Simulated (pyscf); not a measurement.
H₃C–CH=OH⁺ -> H₃C–C⁺=O + H₂, an elimination (singlet surface; C–H, H–O broken, H–H formed). PySCF, gas phase, ωB97X-D3(BJ)/def2-SVP geometries. Energies in kcal/mol from one minimum of the reactant; a slightly lower one exists.

Small-basis levels: PySCF, no dispersion term, spherical d functions. AM1 to PM7: differences of heats of formation from MOPAC, which are fitted to 298 K values and so differ in kind from electronic energies by zero-point and thermal terms. Cost: rough CPU time at the saddle relative to B3LYP/6-31G*, from one job on a shared machine.

| level | barrier | reaction energy | cost |
|---|---|---|---|
| BP86/6-31G* | 83.0 | +22.8 | 1 |
| B3LYP/STO-3G | 119.9 | +37.4 | 0.6 |
| B3LYP/6-31G* | 90.1 | +23.4 | 1 |
| M06-2X/6-31G* | 92.7 | +25.4 | 3 |
| PBE/def2-SVP | 76.8 | +27.0 | 2 |
| B3LYP/def2-SVP | 84.5 | +26.2 | 1 |
| PM6 | 83.7 | -12.8 | – |
| ωB97M-D3(BJ)/def2-TZVP | 84.9 | +24.1 | – |

Against the last row the barrier runs from -8.1 (PBE/def2-SVP) to +35.1 kcal/mol (B3LYP/STO-3G). ωB97M-D3(BJ)/def2-TZVP has limits of its own. At the saddle there is also a short C–H contact that neither side keeps. The same ion has a lower saddle for a hydrogen shift that only gives back H₃C–CH=OH⁺, so it is no competing exit (barrier +50.2 kcal/mol at ωB97M-D3(BJ)/def2-TZVP, against +84.9 kcal/mol here). One saddle was located; it need not be the lowest between these sides.
